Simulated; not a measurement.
Stretching the O1–H2 bond and 1 like it together in H2O (SMILES O) (multiplicity 1 held, fragments rigid). Energies count from the point at 0.963 Å.
Geometry at that point (charge 0, multiplicity 1):
```
atom    x (Å)    y (Å)   z (Å)
----  -------  -------  ------
O     -0.0006   0.1169  0.0000
H     -0.7628  -0.4711  0.0000
H      0.7672  -0.4639  0.0000
```

R- and RO- levels are restricted; in cc, def2 and unpolarised 6-31G sets they are followed outwards from rest. At 3.081 Å the determinant so followed is not the lowest restricted solution. U- levels take the lowest unrestricted solution at each point, which mixes spins at long bonds. Full CI gives the lowest state of the spin. Curves can end on different states.

Cores are frozen in the correlated methods.

Run with Gaussian orbitals. Each number belongs to the level named beside it.

```tsv
level	energy at R = 3.081 Å (kcal/mol)
R-HF/6-31G	426.75
R-MP2/6-31G	173.00
U-MP2/6-31G	179.11
R-SCS-MP2/6-31G	(withheld)
R-CCSD(T)/6-31G	117.95
U-CCSD(T)/6-31G	178.58
R-CCSDT/6-31G	150.61
R-CCSDT(Q)/6-31G	260.79
FCI/6-31G	178.56
```

At this stretch restricted coupled cluster ends far below full CI (R-CCSD(T), R-CCSDT) or far above it (R-CCSDT(Q)), which is a failure of these methods on a closed-shell reference and not the true energy of breaking the bonds.

Task: What belongs in the gaps?

Result: 
- R-SCS-MP2/6-31G, energy at R = 3.081 Å (kcal/mol): 156.36

Doubts at one or more of the structures used: a restricted determinant that unrestricted orbitals would lower (R-HF/6-31G, R-MP2/6-31G, R-SCS-MP2/6-31G, R-CCSD(T)/6-31G, R-CCSDT/6-31G, R-CCSDT(Q)/6-31G); a spin-contaminated determinant (U-MP2/6-31G, U-CCSD(T)/6-31G); other coupled-cluster roots lie near (R-CCSD(T)/6-31G, R-CCSDT/6-31G, R-CCSDT(Q)/6-31G); T1 above 0.05 (R-CCSD(T)/6-31G, R-CCSDT/6-31G, R-CCSDT(Q)/6-31G).
